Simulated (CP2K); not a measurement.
# [CF2]+ (SMILES F[C+]F) at U-revPBE-D3(BJ)/TZV2P-MOLOPT-PBE-GTH (core potential), part 2 of 2

CP2K 2026.2. Earlier steps stand in the parts before.

### Step 3. The quartet, same level

qs.inp

```
&GLOBAL
    PROJECT qs
    RUN_TYPE ENERGY
    PRINT_LEVEL MEDIUM
&END GLOBAL

&FORCE_EVAL
    METHOD Quickstep
    &DFT
        BASIS_SET_FILE_NAME BASIS_MOLOPT_UZH
        POTENTIAL_FILE_NAME POTENTIAL_UZH
        CHARGE 1
        MULTIPLICITY 4
        LSD T
        &QS
            METHOD GPW
            EPS_DEFAULT 1.0E-10
        &END QS
        &MGRID
            CUTOFF 400
            REL_CUTOFF 50
            NGRIDS 4
        &END MGRID
        &POISSON
            PERIODIC NONE
            POISSON_SOLVER MULTIPOLE
        &END POISSON
        &SCF
            SCF_GUESS ATOMIC
            EPS_SCF 1.0E-05
            MAX_SCF 40
            &OT
                MINIMIZER DIIS
                PRECONDITIONER FULL_ALL
            &END OT
            &OUTER_SCF
                EPS_SCF 1.0E-05
                MAX_SCF 2
            &END OUTER_SCF
        &END SCF
        &XC
            &XC_FUNCTIONAL
                &PBE
                    PARAMETRIZATION REVPBE
                &END PBE
            &END XC_FUNCTIONAL
            &VDW_POTENTIAL
                POTENTIAL_TYPE PAIR_POTENTIAL
                &PAIR_POTENTIAL
                    TYPE DFTD3(BJ)
                    PARAMETER_FILE_NAME dftd3.dat
                    REFERENCE_FUNCTIONAL revPBE
                    R_CUTOFF 15
                &END PAIR_POTENTIAL
            &END VDW_POTENTIAL
        &END XC
        &PRINT
            &MOMENTS
                PERIODIC F
                REFERENCE COM
                MAX_MOMENT 1
            &END MOMENTS
            &MO_CUBES
                NLUMO 2
                NHOMO -1
                WRITE_CUBE F
            &END MO_CUBES
            &HIRSHFELD OFF
            &END HIRSHFELD
        &END PRINT
    &END DFT
    &SUBSYS
        &CELL
            ABC 8 8.7 7.8
            PERIODIC NONE
        &END CELL
        &COORD
            F      0.379110     0.972980     0.316190
            C      0.275710    -0.221360     0.127270
            F     -0.654830    -0.751620    -0.443470
        &END COORD
        &TOPOLOGY
            &CENTER_COORDINATES
            &END CENTER_COORDINATES
        &END TOPOLOGY
        &KIND F
            BASIS_SET TZV2P-MOLOPT-PBE-GTH-q7
            POTENTIAL GTH-PBE-q7
        &END KIND
        &KIND C
            BASIS_SET TZV2P-MOLOPT-PBE-GTH-q4
            POTENTIAL GTH-PBE-q4
        &END KIND
    &END SUBSYS
&END FORCE_EVAL
```

Launch:

```bash
OMP_NUM_THREADS=1 cp2k.psmp qs.inp > qs.out
```

What it wrote:

```text
CP2K| version string:                                       CP2K version 2026.2
 CP2K| Input file name                                                    qs.inp

 GLOBAL| Basis set file name                                    BASIS_MOLOPT_UZH
 GLOBAL| Potential file name                                       POTENTIAL_UZH
 GLOBAL| Coordinate file name                                      __STD_INPUT__
 GLOBAL| Method name                                                        CP2K
 GLOBAL| Project name                                                         qs
 GLOBAL| Run type                                                         ENERGY
 GLOBAL| FFT library                                                       FFTW3
 GLOBAL| Diagonalization library                                       ScaLAPACK
 GLOBAL| Global print level                                               MEDIUM
 GLOBAL| Total number of message passing processes                             1
 GLOBAL| Number of threads for this process                                    1
 GLOBAL| CPU model name                     Intel(R) Xeon(R) Processor @ 2.70GHz

 CELL| Volume [angstrom^3]:                                           542.880000
 CELL| Vector a [angstrom]:       8.000     0.000     0.000   |a| =     8.000000
 CELL| Vector b [angstrom]:       0.000     8.700     0.000   |b| =     8.700000
 CELL| Vector c [angstrom]:       0.000     0.000     7.800   |c| =     7.800000
 CELL| Angle (b,c), alpha [degree]:                                    90.000000
 CELL| Angle (a,c), beta  [degree]:                                    90.000000
 CELL| Angle (a,b), gamma [degree]:                                    90.000000
 CELL| Numerically orthorhombic:                                             YES
 CELL| Periodicity                                                          NONE

 GENERATE|  Preliminary Number of Bonds generated:                             0
 GENERATE|  Achieved consistency in connectivity generation.

 PW_GRID| Information for grid number                                          1
 PW_GRID| Cutoff [a.u.]                                                     42.1
 PW_GRID| spherical cutoff:                                                   NO
 PW_GRID|   Bounds   1              0      49                Points:          50
 PW_GRID|   Bounds   2              0      49                Points:          50
 PW_GRID|   Bounds   3              0      49                Points:          50
 PW_GRID| Volume element (a.u.^3)  0.2931E-01     Volume (a.u.^3)      3663.5359
 PW_GRID| Grid span                                                    HALFSPACE

 DFT| Spin unrestricted (spin-polarized) Kohn-Sham calculation               UKS
 DFT| Multiplicity                                                             4
 DFT| Number of spin states                                                    2
 DFT| Charge                                                                   1
 DFT| Self-interaction correction (SIC)                                       NO
 DFT| Cutoffs: density                                              1.000000E-10
 DFT|          gradient                                             1.000000E-10
 DFT|          tau                                                  1.000000E-10
 DFT|          cutoff_smoothing_range                               0.000000E+00
 DFT| XC density smoothing                                                  NONE
 DFT| XC derivatives                                                          PW

 FUNCTIONAL| PBE:

 vdW POTENTIAL|                                                   Pair Potential
 vdW POTENTIAL|          DFT-D3 (Version 3.1)
 vdW POTENTIAL|          Potential Form: S. Grimme et al, JCP 132: 154104 (2010)
 vdW POTENTIAL|          BJ Damping: S. Grimme et al, JCC 32: 1456 (2011)
 vdW POTENTIAL|          Cutoff Radius [Bohr]:                             28.35
 vdW POTENTIAL|          s6 Scaling Factor:                               1.0000
 vdW POTENTIAL|          a1 Damping Factor:                               0.5238
 vdW POTENTIAL|          s8 Scaling Factor:                               2.3550
 vdW POTENTIAL|          a2 Damping Factor:                               3.5016
 vdW POTENTIAL|          Cutoff for CN calculation:                   0.1000E-05

 QS| Method:                                                                 GPW
 QS| Density plane wave grid type                        NON-SPHERICAL FULLSPACE
 QS| Number of grid levels:                                                    4
 QS| Density cutoff [a.u.]:                                                200.0
 QS| Multi grid cutoff [a.u.]: 1) grid level                               200.0
 QS|                           2) grid level                                66.7
 QS|                           3) grid level                                22.2
 QS|                           4) grid level                                 7.4
 QS| Grid level progression factor:                                          3.0
 QS| Relative density cutoff [a.u.]:                                        25.0
 QS| Interaction thresholds: eps_pgf_orb:                                1.0E-05
 QS|                         eps_filter_matrix:                          0.0E+00
 QS|                         eps_core_charge:                            1.0E-12
 QS|                         eps_rho_gspace:                             1.0E-10
 QS|                         eps_rho_rspace:                             1.0E-10
 QS|                         eps_gvg_rspace:                             1.0E-05
 QS|                         eps_ppl:                                    1.0E-02
[... 156 lines left out ...]
                                     Kinetic Energy ::           18.798322236864
[... 4 lines left out ...]
                                     Coulomb Energy ::           21.145448530316
[... 24 lines left out ...]
                  Iteration          Convergence                     Energy [au]
[... 10 lines left out ...]
                                   Potential Energy ::           -8.676665504931
[... 4 lines left out ...]
                       Total Pseudopotential Energy ::          -11.723548360395
[... 52 lines left out ...]
  Decoupling Energy:                                               0.1078442377
[... 7 lines left out ...]
  Decoupling Energy:                                               0.1044610123
[... 7 lines left out ...]
  Decoupling Energy:                                               0.1038854833
[... 7 lines left out ...]
  Decoupling Energy:                                               0.1038597384
[... 7 lines left out ...]
  Decoupling Energy:                                               0.1038601934
[... 7 lines left out ...]
  Decoupling Energy:                                               0.1038607758
[... 7 lines left out ...]
  Decoupling Energy:                                               0.1038610835
[... 7 lines left out ...]
  Decoupling Energy:                                               0.1038613696
[... 7 lines left out ...]
  Decoupling Energy:                                               0.1038616516
[... 7 lines left out ...]
  Decoupling Energy:                                               0.1038619331
[... 17 lines left out ...]
  Core Hamiltonian energy:                                     40.31804387404539
[... 4 lines left out ...]
  Total energy:                                               -53.43686975174649
[... 18 lines left out ...]
  Decoupling Energy:                                               0.1038625792
[... 7 lines left out ...]
  Decoupling Energy:                                               0.1038639580
[... 7 lines left out ...]
  Decoupling Energy:                                               0.1038648252
[... 7 lines left out ...]
  Decoupling Energy:                                               0.1038657321
[... 7 lines left out ...]
  Decoupling Energy:                                               0.1038666733
[... 7 lines left out ...]
  Decoupling Energy:                                               0.1038676580
[... 7 lines left out ...]
  Decoupling Energy:                                               0.1038687158
[... 7 lines left out ...]
  Decoupling Energy:                                               0.1038699250
[... 7 lines left out ...]
  Decoupling Energy:                                               0.1038715076
[... 7 lines left out ...]
  Decoupling Energy:                                               0.1038741308
[... 16 lines left out ...]
  Hartree energy:                                              59.04203736436217
[... 5 lines left out ...]
  outer SCF iter =    2 RMS gradient =   0.16E-02 energy =        -53.4376111877
[... 18 lines left out ...]
  Decoupling Energy:                                               0.1038725856
[... 7 lines left out ...]
  Decoupling Energy:                                               0.1038838268
[... 7 lines left out ...]
  Decoupling Energy:                                               0.1038884301
[... 7 lines left out ...]
  Decoupling Energy:                                               0.1038900265
[... 7 lines left out ...]
  Decoupling Energy:                                               0.1038911325
    19 OT DIIS     0.15E+00    2.2     0.00004573       -53.4393760803 -4.06E-05
  Decoupling Energy:                                               0.1038912795
    20 OT DIIS     0.15E+00    2.1     0.00002536       -53.4393877617 -1.17E-05
  Decoupling Energy:                                               0.1038911212
    21 OT DIIS     0.15E+00    2.2     0.00001449       -53.4393891783 -1.42E-06
  Decoupling Energy:                                               0.1038910931
    22 OT DIIS     0.15E+00    2.2     0.00000504       -53.4393892501 -7.19E-08

  *** SCF run converged in    22 steps ***

  Electronic density on regular grids:        -17.0000001290       -0.0000001290
  Core density on regular grids:               17.9999999995       -0.0000000005
  Total charge density on r-space grids:        0.9999998705
  Total charge density g-space grids:           0.9999998705

  Overlap energy of the core charge distribution:               0.00000026019474
  Self energy of the core charge distribution:               -142.03827519176241
  Core Hamiltonian energy:                                     40.29147877303005
  Hartree energy:                                              59.05525219464188
  Exchange-correlation energy:                                -10.74594408694020
  Dispersion energy:                                           -0.00190119928957

  Total energy:                                               -53.43938925012550

  outer SCF iter =    3 RMS gradient =   0.50E-05 energy =        -53.4393892501
  outer SCF loop converged in   3 iterations or  102 steps

  Integrated spin density:                                          3.0000000257
  Integrated absolute spin density:                                 3.0104174927
  Ideal and single determinant S**2 :                    3.750000       3.754648

 !-----------------------------------------------------------------------------!
                     Mulliken Population Analysis

 #  Atom  Element  Kind  Atomic population (alpha,beta) Net charge  Spin moment
       1     F        1         3.740188     3.123999     0.135813     0.616190
       2     C        2         2.519467     0.752276     0.728258     1.767191
       3     F        1         3.740345     3.123725     0.135929     0.616620
 # Total charge and spin       10.000000     7.000000     1.000000     3.000000

 !-----------------------------------------------------------------------------!

 ELECTRIC/MAGNETIC MOMENTS
  Reference Point [Bohr]              7.74661177      8.06960551      7.45658034
  Charges
    Electronic=    -17.00000000    Core=    18.00000000    Total=     1.00000000
  Dipoles are based on the traditional operator.
  Dipole moment [Debye]
    X=  0.5240688E-01 Y= -0.4819804E-01 Z=  0.2364407E-01  Total=      0.0750238

  Eigenvalues of the occupied subspace spin            1
 ---------------------------------------------
      -1.67861128     -1.62784392     -1.03275101     -0.96255630
      -0.93494452     -0.90413216     -0.86833935     -0.82804943
      -0.60859177     -0.47501391
 Fermi Energy [eV] :  -12.925786

  Eigenvalues of the occupied subspace spin            2
 ---------------------------------------------
      -1.63326863     -1.58282816     -0.98964049     -0.93384372
      -0.85614266     -0.84258894     -0.79763237
 Fermi Energy [eV] :  -21.704681

  Using OT eigensolver for additional unoccupied orbitals spin            1
  Lowest Eigenvalues of the unoccupied subspace spin            1
 -----------------------------------------------------
 WARNING : did not converge in ot_eigensolver
 number of iterations          299  exceeded maximum
 current gradient / target gradient   2.9085397338419284E-004  /    1.0000000000000001E-005
      -0.22042832     -0.13794845

  Using OT eigensolver for additional unoccupied orbitals spin            2
  Lowest Eigenvalues of the unoccupied subspace spin            2
 -----------------------------------------------------
 WARNING : did not converge in ot_eigensolver
 number of iterations          299  exceeded maximum
 current gradient / target gradient   2.1749638003237478E-005  /    1.0000000000000001E-005
      -0.77225525     -0.42881712

 HOMO - LUMO gap [eV] :    6.927626
 HOMO - LUMO gap [eV] :    0.690546

 ENERGY| Total FORCE_EVAL ( QS ) energy [hartree]            -53.439389250125501

 MEMORY| Estimated peak process memory [MiB]                                 691

 -------------------------------------------------------------------------------
 ----                             MULTIGRID INFO                            ----
 -------------------------------------------------------------------------------
 count for grid        1:          18661          cutoff [a.u.]          200.00
 count for grid        2:           8532          cutoff [a.u.]           66.67
 count for grid        3:           4628          cutoff [a.u.]           22.22
 count for grid        4:           1083          cutoff [a.u.]            7.41
 total gridlevel count  :          32904

 -------------------------------------------------------------------------------
 -                                                                             -
 -                                T I M I N G                                  -
 -                                                                             -
 -------------------------------------------------------------------------------
 SUBROUTINE                       CALLS  ASD         SELF TIME        TOTAL TIME
                                MAXIMUM       AVERAGE  MAXIMUM  AVERAGE  MAXIMUM
 CP2K                                 1  1.0    0.030    0.030  246.461  246.461
 qs_energies                          1  2.0    0.000    0.000  246.009  246.009
 scf_env_do_scf                       1  3.0    0.001    0.001  242.575  242.575
 scf_env_do_scf_inner_loop          102  4.0    0.015    0.015  236.014  236.014
 qs_ks_update_qs_env                105  5.0    0.002    0.002  203.584  203.584
 rebuild_ks_matrix                  102  6.0    0.001    0.001  203.565  203.565
 qs_ks_build_kohn_sham_matrix       102  7.0    0.036    0.036  203.564  203.564
 qs_vxc_create                      102  8.0    0.006    0.006  161.654  161.654
 xc_vxc_pw_create                   102  9.0    4.774    4.774  161.648  161.648
 fft_wrap_pw1pw2                   3377 10.4    0.116    0.116  140.864  140.864
 fft_wrap_pw1pw2_200               2147 11.9    3.039    3.039  136.418  136.418
 xc_pw_derive                      1224 11.0    0.040    0.040   97.230   97.230
 xc_rho_set_and_dset_create         102 10.0    4.514    4.514   84.046   84.046
 xc_pw_divergence                   204 10.0    0.026    0.026   68.660   68.660
 fft3d_s                           3378 12.4   63.385   63.385   63.414   63.414
 -------------------------------------------------------------------------------

 -------------------------------------------------------------------------------
```

It took 4.1 min on 1 thread of Intel Xeon at 2.70GHz, shared host; peak memory 0.67 GiB.

### Step 4. Summary of results

This closing draws on all 2 parts.

At U-revPBE-D3(BJ)/TZV2P-MOLOPT-PBE-GTH (core potential):

```
                                        quantity         value
                           doublet: total energy  -53.72857 Eh
     doublet: HOMO energy (highest over α and β)     -17.11 eV
      doublet: LUMO energy (lowest over α and β)     -13.91 eV
                      doublet: dispersion energy  -4.99 kJ/mol
                                   doublet: ⟨S²⟩         0.753
                           quartet: total energy  -53.43939 Eh
     quartet: HOMO energy (highest over α and β)     -12.93 eV
                      quartet: dispersion energy  -4.99 kJ/mol
                                   quartet: ⟨S²⟩         3.755
vertical energy of the quartet above the doublet      7.869 eV
```

**Reading.** At this shape the quartet lies 7.87 eV (759 kJ/mol) above the doublet.
